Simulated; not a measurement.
This script for the interaction energy of a dimer with the counterpoise correction of CCl₂, SMILES Cl[C]Cl with the Python package of the program (0.2.0) holds a mistake.

The script, `run_dimer.py`:
```python
"""Interaction energy of two CCl2 molecules, with the counterpoise correction."""

import dft as az
import numpy as np

BASIS = "def2-SVPD"
LEVEL = "mp2"
MESH = (2, 2, 2)

FIRST = [
    ("Cl", (1.2806, -0.4498, 0.6555)),
    ("C", (-0.1692, -0.4276, -0.1387)),
    ("Cl", (-1.1114, 0.8774, -0.5168)),
]
SECOND = [
    ("Cl", (-1.7697, -0.2648, -3.7642)),
    ("C", (-0.5181, -0.011, -4.8142)),
    ("Cl", (1.0814, -0.3764, -4.6105)),
]

def energy(atoms, ghosts=()):
    molecule = az.Crystal.molecule()
    for symbol, xyz in atoms:
        molecule = molecule.atom(symbol, xyz)
    calc = (
        molecule.calculation()
        .basis(gaussian=BASIS)
        .correlation(LEVEL)
        .kpoints(*MESH)
    )
    deck = calc.input()
    if ghosts:
        deck = deck.set(az.key.basis.gaussian.ghost_atoms, [{"symbol": s, "position_ang": list(xyz)} for s, xyz in ghosts])
    return az.Session.from_dict(deck).plan().execute().report["free_energy_ev"]

# ghost atoms carry the functions of the partner
direction = np.array([-0.091, -0.0492, -0.9946])
print("shift (A)   counterpoise-corrected interaction (eV)")
for shift in (-0.3, 0.0, 0.4, 1.0, 2.0):
    moved = [(s, tuple(np.round(np.array(xyz) + shift * direction, 4))) for s, xyz in SECOND]
    gain = energy(FIRST + moved) - energy(FIRST, moved) - energy(moved, FIRST)
    print(f"{shift:8.2f} {gain:14.3f}")
```

```console
$ python run_dimer.py
shift (A)   counterpoise-corrected interaction (eV)
Traceback (most recent call last):
  File "run_dimer.py", line 41, in <module>
    gain = energy(FIRST + moved) - energy(FIRST, moved) - energy(moved, FIRST)
           ~~~~~~^^^^^^^^^^^^^^^
  File "run_dimer.py", line 34, in energy
    return az.Session.from_dict(deck).plan().execute().report["free_energy_ev"]
           ~~~~~~~~~~~~~~~~~~~~^^^^^^
dft.RefusalError: invalid value for `basis.gaussian`: such a run doesn't read kpoints; remove what it names
```

Why does it end like this?

The fault: a molecule in a Gaussian basis takes no k-points. Mended:

```diff
--- before
+++ after
@@ -7,3 +7,2 @@
 LEVEL = "mp2"
-MESH = (2, 2, 2)
 
@@ -28,3 +27,2 @@
         .correlation(LEVEL)
-        .kpoints(*MESH)
     )
```

After the fix:

```console
$ python run_dimer.py
shift (A)   counterpoise-corrected interaction (eV)
   -0.30          0.040
    0.00         -0.013
    0.40         -0.027
    1.00         -0.020
    2.00         -0.008
```

The dimer is a generated trial pose of unrelaxed monomers, not a minimum, so the figure is no binding energy, and the basis set is small. Finished in 86 s on 1 thread of Arm Neoverse V1 (shared host), peak memory 0.51 GiB.
